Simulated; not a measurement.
Antifluorite Na₂Se was calculated with PBE-D4 (PAW).

Run with plane-wave cutoff 520 eV, 8×8×8 k mesh, Fermi–Dirac smearing 0.01 eV, scalar-relativistic PAW data made under PBE.

Computed at the level's own relaxed cell.

Task: Predict the band gap, volume per atom and lattice parameter a.

Result: 
- band gap = 2.08 eV (direct)
- volume per atom = 26.10 Å³/atom
- lattice parameter a = 6.791 Å

Spin–orbit coupling is not included.

Static lattice: no zero-point or thermal effects.

Computing time: roughly 50 core-seconds.
